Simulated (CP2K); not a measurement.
# PM3 run of C3H5N (SMILES C=CN=C)

What is the vertical singlet–triplet gap of C3H5N at PM3? 

The results are computed with CP2K 2026.2.

2 further runs of the same task are left out: 1 that didn't finish, 1 set aside as unsound or not needed.

## (1) The structure to begin with

The species is C3H5N (9 atoms), meant as a singlet with charge 0. As SMILES, `C=CN=C`. The coordinates come from a GFN2-xTB relaxation. This is one conformer, not always the lowest.

Bond lengths: C1–C2 1.327 Å, C2–N3 1.381 Å, N3–C4 1.259 Å, C1–H5 1.076 Å, C1–H6 1.076 Å, C2–H7 1.093 Å, C4–H8 1.080 Å, C4–H9 1.097 Å. Angles: C1–C2–N3 120.2°, C2–N3–C4 120.0°, C1–C2–H7 121.6°, N3–C2–H7 118.1°, C2–C1–H5 121.8°, C2–C1–H6 120.4°, N3–C4–H8 118.5°, N3–C4–H9 124.3°, H5–C1–H6 117.7°, H8–C4–H9 117.2°.

## (2) Energy and gradient at PM3

run.inp reads:

```
&GLOBAL
 PROJECT_NAME run
 RUN_TYPE ENERGY_FORCE
 PRINT_LEVEL MEDIUM
&END GLOBAL
&FORCE_EVAL
 METHOD QUICKSTEP
 &DFT
  &QS
   METHOD PM3
   EPS_DEFAULT 1.0E-10
   &SE
    &COULOMB
     CUTOFF [angstrom] 50
     RC_RANGE [angstrom] 0
    &END COULOMB
    &EXCHANGE
     CUTOFF [angstrom] 50
     RC_RANGE [angstrom] 0
    &END EXCHANGE
   &END SE
  &END QS
  &POISSON
   PERIODIC NONE
   POISSON_SOLVER ANALYTIC
  &END POISSON
  &SCF
   SCF_GUESS ATOMIC
   EPS_SCF 1.0E-07
   MAX_SCF 40
   &OT
    MINIMIZER CG
    PRECONDITIONER FULL_ALL
   &END OT
   &OUTER_SCF
    EPS_SCF 1.0E-07
    MAX_SCF 5
   &END OUTER_SCF
  &END SCF
  &PRINT
   &MOMENTS
    PERIODIC F
    REFERENCE COM
    MAX_MOMENT 1
   &END MOMENTS
   &MO_CUBES
    NLUMO 3
    NHOMO -1
    WRITE_CUBE F
   &END MO_CUBES
   &HIRSHFELD OFF
   &END HIRSHFELD
  &END PRINT
 &END DFT
 &SUBSYS
  &CELL
   ABC 14 16 15.7
   PERIODIC NONE
  &END CELL
  &COORD
   C     -0.284590     1.488610    -0.843190
   C      0.154510     0.301960    -0.441830
   N     -0.381510    -0.294130     0.682920
   C      0.050960    -1.410860     1.071080
   H      0.114370     1.975900    -1.715050
   H     -1.059390     1.996470    -0.296190
   H      0.941930    -0.230740    -0.981650
   H     -0.385640    -1.854550     1.953060
   H      0.849360    -1.972650     0.570850
  &END COORD
  &TOPOLOGY
   &CENTER_COORDINATES
   &END CENTER_COORDINATES
  &END TOPOLOGY
 &END SUBSYS
 &PRINT
  &FORCES ON
  &END FORCES
 &END PRINT
&END FORCE_EVAL
```

Run with:

```bash
$ OMP_NUM_THREADS=1 cp2k.psmp run.inp > run.out
```

What it wrote:

```text
CP2K| version string:                                       CP2K version 2026.2
[...]
 GLOBAL| Method name                                                        CP2K
[...]
 GLOBAL| Run type                                                   ENERGY_FORCE
[...]
                             - Atoms:                                          9
[...]
                             - Spherical basis functions:                     21
[...]
 Number of electrons:                                                         22
[...]
     1 OT CG       0.15E+00    0.0     0.39922748       -17.4428377251 -1.74E+01
[...]
     5 OT CG       0.41E+00    0.0     0.00000005       -21.8031771470 -1.09E-12
  *** SCF run converged in     5 steps ***
  Core-core repulsion energy [eV]:                           1298.83350907082308
  Core Hamiltonian energy [eV]:                              -902.92756295081267
  Two-electron integral energy [eV]:                        -1978.40113751837362
  Electronic energy [eV]:                                   -1892.12813170999925
  Total energy [eV]:                                         -593.29462263917628
  Atomic reference energy [eV]:                               595.09853035019114
  Heat of formation [kcal/mol]:                                41.59910335007753
[...]
 SE_DIPOLE| Moment [Debye]         -1.11583318       0.65494300       0.79163713
 SE_DIPOLE| Derivative [a.u.]       0.00000000       0.00000000       0.00000000
 *** WARNING in qs_scf_post_se.F:140 :: Printing of MO cube files not ***
 *** implemented for Semi-Empirical method.                           ***
 ENERGY| Total FORCE_EVAL ( QS ) energy [hartree]            -21.803177146987707
 FORCES| Atomic forces [hartree/bohr]
 FORCES|   Atom     x               y               z               |f|
 FORCES|      1 -2.02709040E-03  1.49982376E-03  1.38224021E-03   2.87561381E-03
 FORCES|      2  1.92537078E-02  1.90603025E-02 -3.86874497E-02   4.72304897E-02
 FORCES|      3 -3.15815619E-02  1.80550299E-02  2.31576672E-02   4.31237371E-02
 FORCES|      4  1.80481665E-02 -4.56777189E-02  1.53962712E-02   5.14707245E-02
 FORCES|      5  1.02331570E-03  4.48483917E-03 -4.81533044E-03   6.65945678E-03
 FORCES|      6 -5.68188806E-03  8.24745347E-03  3.49943676E-04   1.00213173E-02
 FORCES|      7  4.72268124E-03 -2.04865869E-03 -4.24848939E-03   6.67460730E-03
 FORCES|      8 -1.84988269E-03 -2.69740075E-03  4.40513071E-03   5.48663953E-03
 FORCES|      9 -1.90744821E-03 -9.23670468E-04  3.06001657E-03   3.72226104E-03
 FORCES| Sum    -1.11022302E-16  3.60822483E-16  5.06539255E-16
 FORCES| Total atomic force                                       6.31744278E-16
[...]
```

Run time: 0.7 s. Hardware: 1 thread of Arm Neoverse V1, shared host.

## (3) The triplet

gas.inp reads:

```
&GLOBAL
 PROJECT gas
 RUN_TYPE ENERGY_FORCE
 PRINT_LEVEL MEDIUM
&END GLOBAL
&FORCE_EVAL
 METHOD Quickstep
 &DFT
  MULTIPLICITY 3
  UKS T
  &QS
   METHOD PM3
   EPS_DEFAULT 1.0E-10
   &SE
    &COULOMB
     CUTOFF [angstrom] 50
     RC_RANGE [angstrom] 0
    &END COULOMB
    &EXCHANGE
     CUTOFF [angstrom] 50
     RC_RANGE [angstrom] 0
    &END EXCHANGE
   &END SE
  &END QS
  &POISSON
   PERIODIC NONE
   POISSON_SOLVER ANALYTIC
  &END POISSON
  &SCF
   SCF_GUESS ATOMIC
   EPS_SCF 1.0E-07
   MAX_SCF 150
   ADDED_MOS 4
   &DIAGONALIZATION
    ALGORITHM STANDARD
   &END DIAGONALIZATION
   &MIXING
    METHOD DIRECT_P_MIXING
    ALPHA 0.4
   &END MIXING
  &END SCF
  &PRINT
   &MOMENTS
    PERIODIC F
    REFERENCE COM
    MAX_MOMENT 1
   &END MOMENTS
   &MO ON
    ENERGIES T
    OCCUPATION_NUMBERS T
    NDIGITS 6
    &EACH
     QS_SCF 0
    &END EACH
    ADD_LAST NUMERIC
   &END MO
   &HIRSHFELD OFF
   &END HIRSHFELD
  &END PRINT
 &END DFT
 &SUBSYS
  &CELL
   ABC 14 16 15.7
   PERIODIC NONE
  &END CELL
  &COORD
   C     -0.284590     1.488610    -0.843190
   C      0.154510     0.301960    -0.441830
   N     -0.381510    -0.294130     0.682920
   C      0.050960    -1.410860     1.071080
   H      0.114370     1.975900    -1.715050
   H     -1.059390     1.996470    -0.296190
   H      0.941930    -0.230740    -0.981650
   H     -0.385640    -1.854550     1.953060
   H      0.849360    -1.972650     0.570850
  &END COORD
  &TOPOLOGY
   &CENTER_COORDINATES
   &END CENTER_COORDINATES
  &END TOPOLOGY
 &END SUBSYS
 &PRINT
  &FORCES ON
  &END FORCES
 &END PRINT
&END FORCE_EVAL
```

Run with:

```bash
$ OMP_NUM_THREADS=1 cp2k.psmp gas.inp > gas.out
```

What it wrote:

```text
CP2K| version string:                                       CP2K version 2026.2
[...]
 GLOBAL| Method name                                                        CP2K
[...]
 GLOBAL| Run type                                                   ENERGY_FORCE
[...]
                             - Atoms:                                          9
[...]
                             - Spherical basis functions:                     21
[...]
 Number of electrons:                                                         12
[...]
     1 P_Mix/Diag. 0.40E+00    0.0     0.31705736       -15.3534866508 -1.54E+01
[...]
    28 DIIS/Diag.  0.65E-07    0.0     0.00000010       -21.7212323674 -2.34E-13
  *** SCF run converged in    28 steps ***
  Core-core repulsion energy [eV]:                           1298.83350907082308
  Core Hamiltonian energy [eV]:                              -899.68454333097839
  Two-electron integral energy [eV]:                        -1980.42751505435058
  Electronic energy [eV]:                                   -1889.89830085815356
  Total energy [eV]:                                         -591.06479178733059
  Atomic reference energy [eV]:                               595.09853035019114
  Heat of formation [kcal/mol]:                                93.02022844019699
[...]
 SE_DIPOLE| Moment [Debye]         -1.16630939       0.81976867       0.73863885
 SE_DIPOLE| Derivative [a.u.]       0.00000000       0.00000000       0.00000000
 ENERGY| Total FORCE_EVAL ( QS ) energy [hartree]            -21.721232367420363
 FORCES| Atomic forces [hartree/bohr]
 FORCES|   Atom     x               y               z               |f|
 FORCES|      1 -5.93807357E-02  1.56360338E-01 -5.09711135E-02   1.74850455E-01
 FORCES|      2  5.24652499E-02 -1.63640584E-01  6.48065771E-02   1.83659292E-01
 FORCES|      3 -2.68951922E-02  9.33321747E-02 -4.29593827E-02   1.06206190E-01
 FORCES|      4  3.67823953E-02 -9.28107641E-02  3.09849872E-02   1.04531584E-01
 FORCES|      5  1.49542316E-03  4.23244354E-03 -5.21785839E-03   6.88301642E-03
 FORCES|      6 -5.91913078E-03  7.99049657E-03  8.42186449E-04   9.97965043E-03
 FORCES|      7  5.17812759E-03 -1.77645994E-03 -4.92870011E-03   7.36619983E-03
 FORCES|      8 -1.99832877E-03 -2.77444725E-03  4.48893050E-03   5.64281600E-03
 FORCES|      9 -1.72780855E-03 -9.13198321E-04  2.95437346E-03   3.54225579E-03
 FORCES| Sum    -2.49800181E-16  7.21644966E-16 -3.74700271E-16
 FORCES| Total atomic force                                       8.50630284E-16
[...]
```

Wall time 0.32 s (1 thread of Arm Neoverse V1, shared host).

## (4) Results

At PM3:

| quantity | value |
| --- | --- |
| singlet: total energy | -21.80318 Eh |
| singlet: dipole moment | 1.52 D |
| singlet: heat of formation at this unrelaxed shape | 41.6 kcal/mol |
| singlet: largest force on an atom | 2.647 eV/Å |
| triplet: total energy | -21.72123 Eh |
| triplet: dipole moment | 1.61 D |
| triplet: HOMO energy (highest over α and β) | -7.84 eV |
| triplet: LUMO energy (lowest over α and β) | -1.96 eV |
| triplet: heat of formation at this unrelaxed shape | 93.0 kcal/mol |
| triplet: largest force on an atom | 9.444 eV/Å |
| vertical energy of the triplet above the singlet | 2.230 eV |

What this shows: At this shape the triplet lies 2.23 eV (51 kcal/mol) above the singlet. The largest force (singlet) is 2.65 eV/Å: the shape isn't a stationary point for this species at this level.
